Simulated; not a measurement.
# Molecular dynamics of CH₆FN₂P

Input file:

```yaml
crystal:
  periodic: [false, false, false]
  atoms:
    - { symbol: "N", position_ang: [-1.079779, 1.338382, 0.941045] }
    - { symbol: P, position_ang: [-0.877942, -0.394145, 1.249362] }
    - { symbol: "N", position_ang: [0.66091, -0.879502, 0.37564] }
    - { symbol: C, position_ang: [0.808106, -0.682439, -1.008058] }
    - { symbol: F, position_ang: [0.835648, 0.767935, -1.405908] }
    - { symbol: H, position_ang: [-0.922571, 1.968455, 1.72281] }
    - { symbol: H, position_ang: [-0.879758, 1.717919, 0.015467] }
    - { symbol: H, position_ang: [-1.685507, -0.866273, 0.123251] }
    - { symbol: H, position_ang: [1.506654, -0.831299, 0.945267] }
    - { symbol: H, position_ang: [-0.055363, -1.092659, -1.556719] }
    - { symbol: H, position_ang: [1.755003, -1.103273, -1.381557] }
basis:
  gaussian: { orbitals: "6-31G" }
hamiltonian:
  xc: pbe
  dispersion: d4
md:
  timestep: 0.5
  n_steps: 250
  ensemble: nvt_langevin
  temperature: 1000.0
  initial_velocities: maxwell_boltzmann
  seed: 422264
  friction: 0.01
scf:
  lower_state_search: "off"
```

Run as:

```bash
$ dft run input.yaml --threads 1 --pin off --max-ram 2048MiB --backend cpu --events-out ev --progress --plain --runs-dir out
```

It starts from a relaxed structure.

Output, in part (step lines, the closing report, with atoms numbered from 0):

```
md step     0: t =     0.00 fs  T =   909.1 K  F+E_penalty+E_count = -16105.37356421 eV  E_kin = 1.292600 eV  (16 SCF iters)
[... lines left out ...]
Total energy: -16104.40403587 eV, -591.8259323612 hartree
Atom 0 at    -1.344835     1.387782     1.983185 Å, force     0.550571     1.127266     1.167898 eV/Å
Atom 1 at    -0.527952    -0.207030     1.744271 Å, force    -2.297781     0.279184    -0.847376 eV/Å
Atom 2 at     0.816157    -0.493749     0.568918 Å, force     0.639228     0.535125     1.411165 eV/Å
Atom 3 at     0.719947    -0.571606    -0.821336 Å, force    -0.956961     2.715716     1.060991 eV/Å
Atom 4 at     0.671574     0.752859    -1.591662 Å, force     0.140124    -0.954728     0.748810 eV/Å
Atom 5 at    -1.233030     1.891305     2.906813 Å, force     0.062462    -0.557458    -1.428465 eV/Å
Atom 6 at    -1.746045     1.944827     1.207045 Å, force     0.300309    -0.307884     0.556497 eV/Å
Atom 7 at    -1.476474    -0.230592     0.566878 Å, force     0.339241    -1.027049     0.493679 eV/Å
Atom 8 at     1.666531    -0.611390     1.137947 Å, force     0.297832     0.161333    -1.099192 eV/Å
Atom 9 at    -0.178301    -1.067394    -1.047086 Å, force    -1.953634    -0.446181    -0.695597 eV/Å
Atom 10 at     1.485314    -1.108965    -1.221355 Å, force     2.878609    -1.525327    -1.368410 eV/Å
Dipole moment:     0.106921    -0.086995     0.256913 e Å
```

The steps, from the saved trajectory:

| time (fs) | T (K) | potential energy less start (eV) |
| --- | --- | --- |
| 0 | 909 | 0.000 |
| 4 | 656 | 0.456 |
| 8 | 387 | 0.815 |
| 12 | 567 | 0.702 |
| 16 | 461 | 0.770 |
| 20 | 623 | 0.708 |
| 24 | 737 | 0.642 |
| 28 | 625 | 0.921 |
| 32 | 556 | 0.962 |
| 36 | 639 | 0.982 |
| 40 | 686 | 1.029 |
| 44 | 871 | 1.007 |
| 48 | 859 | 0.943 |
| 52 | 643 | 1.198 |
| 56 | 638 | 1.218 |
| 60 | 866 | 1.023 |
| 64 | 868 | 0.823 |
| 68 | 735 | 1.092 |
| 72 | 814 | 0.963 |
| 76 | 656 | 1.249 |
| 80 | 847 | 1.052 |
| 84 | 972 | 0.769 |
| 88 | 947 | 0.697 |
| 92 | 665 | 1.098 |
| 96 | 716 | 1.052 |
| 100 | 766 | 1.008 |
| 104 | 712 | 1.020 |
| 108 | 746 | 1.199 |
| 112 | 803 | 0.995 |
| 116 | 667 | 1.112 |
| 120 | 530 | 1.361 |
| 124 | 891 | 0.940 |

The run went to its last step. The mean temperature of the second half is 24 % below the set value. A run of 0.12 ps of so small a system gives no equilibrium averages. Limits of this set-up: no polarisation functions.

The same pairs are bonded in the first frame and the last. Pairs count as bonded within 1.25 times the sum of covalent radii (0.12 Å more for H–H).

Last frame:

```xyz
11
Properties=species:S:1:pos:R:3
N -1.345 1.388 1.983
P -0.528 -0.207 1.744
N 0.816 -0.494 0.569
C 0.720 -0.572 -0.821
F 0.672 0.753 -1.592
H -1.233 1.891 2.907
H -1.746 1.945 1.207
H -1.476 -0.231 0.567
H 1.667 -0.611 1.138
H -0.178 -1.067 -1.047
H 1.485 -1.109 -1.221
```

Run time: 16 min on 1 thread of Arm Neoverse N1, with other jobs on the host, peak memory 0.1 GiB.
